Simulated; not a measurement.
Below is the output of a Python script on the program through its Python package that makes a ladder of methods at one geometry of C4H5S (charge -1), SMILES C#CCC[S-]. Write a script that gives it. Level of theory (for the species named): r2scan0, def2-SVP basis, multiplicity 1. The script varies functional: r2scan0, lda, lc_wpbe, revpbe, blyp.

```yaml
atoms:
  - { symbol: C, position_ang: [2.2311, 0.2923, -0.6113] }
  - { symbol: C, position_ang: [1.2065, 0.0295, -0.0423] }
  - { symbol: C, position_ang: [-0.0548, -0.2890, 0.6584] }
  - { symbol: C, position_ang: [-1.3068, -0.0582, -0.2028] }
  - { symbol: S, position_ang: [-1.8449, 1.7011, -0.1862] }
  - { symbol: H, position_ang: [3.1234, 0.5515, -1.1287] }
  - { symbol: H, position_ang: [-0.1072, 0.2550, 1.6095] }
  - { symbol: H, position_ang: [-0.0193, -1.3549, 0.9202] }
  - { symbol: H, position_ang: [-1.1260, -0.4301, -1.2194] }
  - { symbol: H, position_ang: [-2.1019, -0.6973, 0.2027] }
```

```console
$ python c4h5s_methods.py
functional    E (Ha)        dipole (D)   HOMO (eV)  LUMO (eV)
r2scan0       -553.173674     6.013       0.873      5.510
lda           -550.482628     5.274       2.128      4.236
lc_wpbe       -553.094561     6.336      -1.625      7.683
revpbe        -553.201337     5.466       2.223      4.495
blyp          -553.229404     5.239       2.437      4.596
```

One script that gives this output:

Script `c4h5s_methods.py`:
```python
from pathlib import Path
import warnings

import dft as az
import numpy as np

BASIS = "def2-SVP"
NET_CHARGE = -1

GEOMETRY = """
C     2.23110    0.29230   -0.61130
C     1.20650    0.02950   -0.04230
C    -0.05480   -0.28900    0.65840
C    -1.30680   -0.05820   -0.20280
S    -1.84490    1.70110   -0.18620
H     3.12340    0.55150   -1.12870
H    -0.10720    0.25500    1.60950
H    -0.01930   -1.35490    0.92020
H    -1.12600   -0.43010   -1.21940
H    -2.10190   -0.69730    0.20270
"""

warnings.simplefilter("ignore", az.DeckWarning)

system = az.Crystal.molecule()
for line in GEOMETRY.strip().splitlines():
    symbol, *xyz = line.split()
    system = system.atom(symbol, [float(v) for v in xyz])

model = (
    system.calculation()
    .basis(gaussian=BASIS)
    .charge(NET_CHARGE)
)

print("functional    E (Ha)        dipole (D)   HOMO (eV)  LUMO (eV)")
for name in ["r2scan0", "lda", "lc_wpbe", "revpbe", "blyp"]:
    data = model.functional(name).forces().orbitals().run(threads=1, runs_dir="runs").report
    lines = Path(data["orbitals_path"]).read_text().splitlines()
    field_of = lambda key: [line.split("=")[1].strip() for line in lines if line.startswith(key)]
    orbitals = [(27.211386 * float(e), s, float(n)) for e, s, n in zip(field_of("Ene="), field_of("Spin="), field_of("Occup="))]
    homo = max(e for e, _, n in orbitals if n > 0.5)
    lumo = min(e for e, _, n in orbitals if n < 0.5)
    dipole = 4.803205 * np.linalg.norm(data["charge_distribution"]["dipole_moment_e_ang"])
    print(f"{name:10s} {data['free_energy_ev'] / 27.211386246:14.6f} {dipole:9.3f} {homo:11.3f} {lumo:10.3f}")
```

Total energies depend on the basis set; only differences at equal settings carry meaning. The geometry is a force-field or estimated start, not a minimum of this method, and the basis set is short of its limit. A lower total doesn't mark the better method: functionals have no common bound, and MP2 and coupled cluster aren't variational. An ion's dipole depends on the origin; the program takes it about the centre of nuclear charge. Levels such as HOMO and LUMO are orbital energies: with these approximate functionals they aren't the ionisation energy and electron affinity, and their gap isn't the fundamental gap. Anions want diffuse functions, which this basis lacks. Timing: 19 s on 1 thread of Arm Neoverse V1, with other jobs on the host, peak memory 0.28 GiB.
